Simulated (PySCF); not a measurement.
Gas-phase reaction: 2 CH₃CHF₂ + C₄H₈ (1-butene) ⇌ 3 C₂H₅F + C₂HF

Computed with PySCF (xtb for GFN2) and rigid-rotor harmonic-oscillator thermochemistry at 1 bar. S°(298 K) at PBE0/def2-TZVP differs from the NASA 1993 table for C₄H₈ (1-butene) (-15 J/mol/K); whether the harmonic model or the table's entry is off was not settled. † marks an energy on the PBE0/def2-TZVP geometry and frequencies; other levels use their own. 6-31G* has spherical d functions here. All species are closed-shell singlets. B3LYP is the form with VWN-RPA correlation. The harmonic model lacks anharmonicity and excited electronic states, which grow with temperature; levels with a mode under 35 cm⁻¹ are left out. Internal rotation in CH₃CHF₂, C₄H₈ (1-butene), C₂H₅F is treated as a harmonic vibration of one conformer, which makes the entropy rough.

```tsv
level	ΔE electronic, kJ	ΔH°(298 K), kJ	ΔS°(298 K), J/K	ΔG°(1800 K), kJ
B3LYP/6-31G*	311	302	166	10
B3LYP/def2-TZVP†	281	273	165	-17
BLYP/def2-TZVP†	261	253	165	-37
GFN2-xTB	198	191	167	-100
HF/6-31G*	313	304	164	14
HF/def2-TZVP†	288	279	165	-10
M06-2X/def2-TZVP†	301	293	165	3
PBE/def2-SVP	321	313	165	24
PBE0/def2-QZVP†	310	301	165	12
PBE0/def2-SVP†	335	327	165	38
r2SCAN/def2-TZVP†	318	310	165	20
```
ΔH° is lowest at GFN2-xTB and highest at PBE0/def2-SVP†. No reference value is set beside these.
